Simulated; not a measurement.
## How far each method lies from UCCSDT(Q) for HGa–N–B⁺, doublet

Geometry: that of the HGa–N–B, triplet, kept fixed.

```xyz
4

Ga    0.0000   -0.0481    0.6035
B     0.0000   -0.0417   -2.4553
N     0.0000    0.1801   -1.2170
H     0.0000    1.2706    1.5040
```

Basis cc-pVDZ. Only valence electrons are correlated (noble-gas cores and the filled d shells of p-block atoms frozen), which leaves 11 electrons in 44 orbitals. R marks a restricted (for open shells ROHF) determinant, U an unrestricted one. No spin–orbit coupling is included, and no scalar relativity.

Full CI isn't at hand for all of this; UCCSDT(Q) serves as the reference, and is uncertain by the last step of the cluster series or more.

* UHF ⟨S²⟩: 0.781
* T1 diagnostic (RCCSD): 0.0272
* largest doubles amplitude (RCCSD): 0.075
* T1 diagnostic (UCCSD): 0.0235

Task: From what is known of these methods and the diagnostics, rank them by the size of their error in total energy against UCCSDT(Q) in cc-pVDZ, smallest first (an estimate: the text doesn't fix the numbers).
A. UCCSD
B. UCCSD(T)
C. UCCSDT
D. UMP2
E. UHF

Result: C (36 meV), B (62 meV), A (396 meV), D (829 meV), E (7754 meV).

All errors are against UCCSDT(Q) in cc-pVDZ. Within each family the higher level lies nearer, as is usual though not guaranteed.

Run times: 119 timed runs behind this (inputs of 4 atoms) needed 1.1 to 99 s of wall time each (median 10 s), on one thread of AMD EPYC 7B13. For example: CCSD(T)/cc-pVDZ (14 runs), 7.5 to 36 s each; CCSDT(Q)/cc-pVDZ (14 runs), 25 to 99 s each. Each time covers all that its run computed. The hosts were shared, and the program was a development build.
